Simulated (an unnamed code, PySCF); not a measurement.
Breaking the B1–F2 bond in BF (multiplicity 1 held). Energies count from the point at 1.265 Å.


```csv
level,energy at R = 5.060 Å (eV),cost
R-HF/6-31G*,11.065,-
R-HF/cc-pVTZ,10.449,-
R-PBE/cc-pVTZ,7.994,×1
U-PBE/cc-pVTZ,7.388,-
R-r2SCAN/cc-pVTZ,8.338,×2
U-r2SCAN/cc-pVTZ,7.442,-
R-B3LYP/cc-pVTZ,8.635,×1
U-B3LYP/cc-pVTZ,7.520,-
R-wB97X-V/cc-pVTZ,9.843,×1
U-wB97X-V/cc-pVTZ,7.860,-
R-MP2/cc-pVTZ,9.849,-
R-SCS-MP2/cc-pVTZ,9.665,-
U-SCS-MP2/cc-pVTZ,7.857,-
U-CCSD/cc-pVTZ,7.542,-
R-CCSD(T)/cc-pVTZ,-23.629,×3
U-CCSD(T)/cc-pVTZ,7.707,-
"CASSCF(10,8)/cc-pVTZ",7.836,-
"SC-NEVPT2 on CASSCF(10,8)/cc-pVTZ",7.641,-
"FIC-NEVPT4(SD) on CASSCF(10,8)/cc-pVTZ",7.604,-
"FIC-MRCISD+Q on CASSCF(10,8)/cc-pVTZ",7.581,-
```

The rows run from -23.629 (R-CCSD(T)/cc-pVTZ) to 11.065 eV (R-HF/6-31G*). In cc-pVTZ the value moves R-HF 10.449, R-MP2 9.849, R-CCSD(T) -23.629, a shift of -34.078 from R-HF to R-CCSD(T). The negative R-CCSD(T) value is a failure of the method and not the bond's true energy: coupled cluster on a closed-shell reference breaks down as the bond is pulled apart and its curve turns over, whereas FIC-MRCISD+Q gives 7.581 eV. The 4 U-functionals in cc-pVTZ without D3 or D4 span 0.472, from U-PBE to U-wB97X-V.

R- and RO- levels are restricted; in cc, def2 and unpolarised 6-31G sets they are followed outwards from rest. Unrestricted levels (U-) break spin symmetry where that is lower. Active spaces are followed from rest. Levels need not reach the same state.

Frozen-core correlation. Rows in 6-31G* carry no dispersion term and start afresh at each structure (6-31G* with six Cartesian d functions).

Doubts at one or more of the structures used: a restricted determinant that unrestricted orbitals would lower (R-HF/6-31G*, R-HF/cc-pVTZ, R-PBE/cc-pVTZ, R-r2SCAN/cc-pVTZ, R-B3LYP/cc-pVTZ, R-wB97X-V/cc-pVTZ, R-MP2/cc-pVTZ, R-SCS-MP2/cc-pVTZ, R-CCSD(T)/cc-pVTZ); a spin-contaminated determinant (U-PBE/cc-pVTZ, U-r2SCAN/cc-pVTZ, U-B3LYP/cc-pVTZ, U-wB97X-V/cc-pVTZ, U-SCS-MP2/cc-pVTZ, U-CCSD/cc-pVTZ, U-CCSD(T)/cc-pVTZ); other coupled-cluster roots lie near (R-CCSD(T)/cc-pVTZ); T1 above 0.05 (R-CCSD(T)/cc-pVTZ).

Run with the unnamed code with Gaussian orbitals; PySCF for 6-31G* rows. Each number belongs to the level named beside it.

Costs are rough ratios of core time to R-PBE/cc-pVTZ (about 0.5 s over the structures, on one shared machine); a dash marks a level with no comparable run of its own.
